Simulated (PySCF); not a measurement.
# C3H5Cl (allyl chloride) at 6 levels

Aim: a comparison of 6 runs (HF/STO-3G, B3LYP/6-31G*, B2PLYP/def2-SVP, wB97M-V/def2-SVP, wB97X/def2-SVP, SCS-MP2/def2-SVP) of C3H5Cl (allyl chloride). 

Program for the calculation: PySCF 2.14.0.

2 further runs of the same task are left out: 2 set aside as unsound or not needed.

## 1. The structure to begin with

C3H5Cl has 9 atoms, charge 0, and is taken as a singlet. SMILES: `C=CCCl`. The C3–Cl4 distance was set to 3.231 Å, away from the relaxed value. At this shape a bond of the SMILES string is far longer than usual.

Bond lengths: C1–C2 1.325 Å, C2–C3 1.483 Å, C1–H5 1.083 Å, C1–H6 1.085 Å, C2–H7 1.087 Å, C3–H8 1.089 Å, C3–H9 1.090 Å. Angles: C1–C2–C3 123.4°, C1–C2–H7 120.5°, C3–C2–H7 116.1°, C2–C1–H5 121.5°, C2–C1–H6 121.4°, C2–C3–H8 111.7°, C2–C3–H9 111.8°, H5–C1–H6 117.1°, H8–C3–H9 109.3°.

## 2. A single-point energy at HF/STO-3G (run 1)

job.py

```python
from pyscf import gto

system = gto.Mole()
system.atom = '''
C    0.083046   2.537917   0.203297
C    0.748606   1.394007   0.262757
C    0.458586   0.331217   1.255457
Cl  -0.392790  -2.419870  -0.209260
H    0.334156   3.301767  -0.522803
H   -0.737434   2.751347   0.881147
H    1.558816   1.191537  -0.432313
H   -0.361944   0.608737   1.915517
H    1.336136   0.085157   1.854197
'''
system.max_memory = 1860
system.basis = 'sto-3g'
system.verbose = 4
system.build()

myscf = system.RHF()
myscf.conv_tol = 1e-10
myscf.kernel()
if not myscf.converged:
    myscf = myscf.newton().run(myscf.mo_coeff, myscf.mo_occ)

etot = myscf.e_tot
print('E(%s) = %.9f' % ('HF', etot))
```

Started as:

```bash
$ OMP_NUM_THREADS=1 python job.py
```

What it wrote:

```text
PySCF version 2.14.0

[... 71 lines left out ...]
converged SCF energy = -569.436074865142
E(HF) = -569.436074865
```

Run time: 0.6 s. Hardware: 1 thread of Arm Neoverse V2, shared host; peak memory 0.12 GiB.

## 3. A single-point energy at B3LYP/6-31G(d) (spherical functions) (run 2)

job.py

```python
from pyscf import gto, dft

mol = gto.M(
    atom='''
C    0.083046   2.537917   0.203297
C    0.748606   1.394007   0.262757
C    0.458586   0.331217   1.255457
Cl  -0.392790  -2.419870  -0.209260
H    0.334156   3.301767  -0.522803
H   -0.737434   2.751347   0.881147
H    1.558816   1.191537  -0.432313
H   -0.361944   0.608737   1.915517
H    1.336136   0.085157   1.854197
''',
    spin=0,
    verbose=3,
    basis='6-31g*',
    max_memory=1860,
)

mf = dft.RKS(mol)
mf.xc = 'b3lyp'
mf.grids.level = 5
mf.conv_tol = 1e-10
mf.kernel()
if not mf.converged:
    mf = mf.newton().run(mf.mo_coeff, mf.mo_occ)

e_tot = mf.e_tot
print(f'total energy: {e_tot:.8f} hartree')
```

Started as:

```bash
$ OMP_NUM_THREADS=1 python job.py
```

What it wrote:

```text
converged SCF energy = -577.384314928896
total energy: -577.38431493 hartree
```

Run time: 17 s. Hardware: 1 thread of Arm Neoverse V2, shared host; peak memory 0.36 GiB.

Runs 3 to 5 aren't shown in full; the table further down has their settings and results.

## 4. The energy at SCS-MP2/def2-SVP (run 6)

run.py

```python
from pyscf import gto, scf, mp

mol = gto.M(
    atom='''
C      0.083046     2.537917     0.203297
C      0.748606     1.394007     0.262757
C      0.458586     0.331217     1.255457
Cl    -0.392790    -2.419870    -0.209260
H      0.334156     3.301767    -0.522803
H     -0.737434     2.751347     0.881147
H      1.558816     1.191537    -0.432313
H     -0.361944     0.608737     1.915517
H      1.336136     0.085157     1.854197
''',
    spin=0,
    verbose=3,
    basis='def2-svp',
    max_memory=1860,
)

mf = scf.RHF(mol)
mf.conv_tol = 1e-10
mf.kernel()
if not mf.converged:
    mf = mf.newton().run(mf.mo_coeff, mf.mo_occ)

pt = mp.MP2(mf, frozen=8).run()
energy = mf.e_tot + 1.2 * pt.e_corr_os + pt.e_corr_ss / 3
print('E = %.10f Eh' % energy)
```

Started as:

```bash
$ OMP_NUM_THREADS=1 python run.py
```

What it wrote:

```text
converged SCF energy = -575.608882345763
E(RMP2) = -576.152934032742  E_corr = -0.544051686979854
E(SCS-RMP2) = -576.153163548596  E_corr = -0.544281202833823
E = -576.1531635486 Eh
```

Wall time 1.4 s (1 thread of Arm Neoverse V2, shared host); peak memory 0.19 GiB.

## 5. All runs side by side

```csv
run,level,integration grid,frozen core orbitals,energy (Eh),dipole moment (D) of the reference,HOMO energy (eV),LUMO energy (eV),wall time
1,HF/STO-3G,–,–,-569.436075,8.87,-5.82,0.15,0.6 s
2,B3LYP/6-31G* (spherical functions),5,–,-577.384315,7.83,-6.71,-4.88,17 s
3,B2PLYP/def2-SVP,5,8,-576.857598,7.65,-7.57,-3.55,23 s
4,wB97M-V/def2-SVP,5,–,-577.035283,7.21,-8.79,-2.91,1.9 min
5,wB97X/def2-SVP,5,–,-577.089783,7.57,-8.93,-2.97,29 s
6,SCS-MP2/def2-SVP,–,8,-576.153164,9.92,-8.48,-1.58,1.4 s
```

## 6. Results

| quantity | value |
| --- | --- |
| run 6: total energy | -576.15316 Eh |
| run 6: dipole moment (Hartree–Fock density) | 9.92 D |
| run 6: HOMO energy (Hartree–Fock orbitals) | -8.48 eV |
| run 6: LUMO energy (Hartree–Fock orbitals) | -1.58 eV |
| run 6: HOMO–LUMO gap (Hartree–Fock orbitals) | 6.90 eV |
| run 6: correlation energy (8 core orbitals frozen) | -544.3 mEh |

What this shows: Over runs 1, 2, 3, 4, 5 the dipole moment (its size) runs from 7.21 D (wB97M-V/def2-SVP) to 8.87 D (HF/STO-3G). The two ends differ in method and basis. Over runs 1, 2, 3, 4, 5 the HOMO–LUMO gap runs from 1.83 eV (B3LYP/6-31G*) to 5.97 eV (HF/STO-3G). Totals of different functionals can't be ranked against each other. In run 1 the basis is minimal, so the values are rough. In runs 1, 2, 3, 4, 5, 6 a closed-shell determinant meets a far-stretched bond, which it describes badly. All runs together took 3.1 min, the longest 1.9 min.
